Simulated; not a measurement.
Ideal-gas functions of H$_{4}$S$_{2}$Si (`S[SiH2]S`) at 500 K and 1 bar, from a frequency run at PBE0-D4/def2-TZVP.

Molar mass 96.25 g/mol, point group C1 (symmetry number 1), electronic degeneracy 1, moments of inertia 41.721, 205.718, 238.378 u Å². Harmonic wavenumbers (cm⁻¹, unscaled): 120, 161, 251, 482, 505, 550, 658, 723, 793, 868, 949, 2226, 2240, 2703, 2707.

Use S(trans) = R[1.5 ln M + 2.5 ln T − 1.1517]; rotational temperatures θ = 24.2544 K / I; S(rot) = R[ln(√π/σ · √(T³/θAθBθC)) + 1.5]; for each mode x = 1.438777 ν̃/T, S = R[x/(eˣ − 1) − ln(1 − e⁻ˣ)] and H = RT x/(eˣ − 1); 1 cm⁻¹ = 0.0119627 kJ/mol; R = 8.31446 J/(mol·K).

Problem. By hand: the entropy, in J/(mol·K).

Solution. Translation 176.6. Rotation: θ = 0.5813, 0.1179, 0.1017 K, giving 115.4. Vibration, mode by mode: 17.20, 14.79, 11.20, 6.23, 5.90, 5.31, 4.15, 3.58, 3.05, 2.58, 2.14, 0.10, 0.10, 0.03, 0.03, in all 76.4. Electronic 0.0. Sum 368.4 J/(mol·K).

Problem. By hand: H − E and G − E in kJ/mol, counted from the electronic energy.

Solution. Zero-point energy ½ × 15936 × 0.0119627 = 95.3; thermal vibration 20.6; translation, rotation and pV give 4 RT = 16.6. H − E = 132.5 kJ/mol, and G − E = 132.5 − 500 × 368.4/1000 = -51.7 kJ/mol.

Vibration gives 21 % of the entropy, 17.2 J/(mol·K) of it from the mode under 150 cm⁻¹: soft modes count most, and the harmonic formula is weakest for them. The sum counts one conformer and one mirror image; others add a mixing term.

Wall-clock times of runs on this molecule (7 atoms): PBE0-D4/def2-TZVP relaxation, 26 s; PBE0-D4/def2-TZVP vibrational analysis, 75 s. They ran on 2 threads (processor not recorded). The program was a development build.
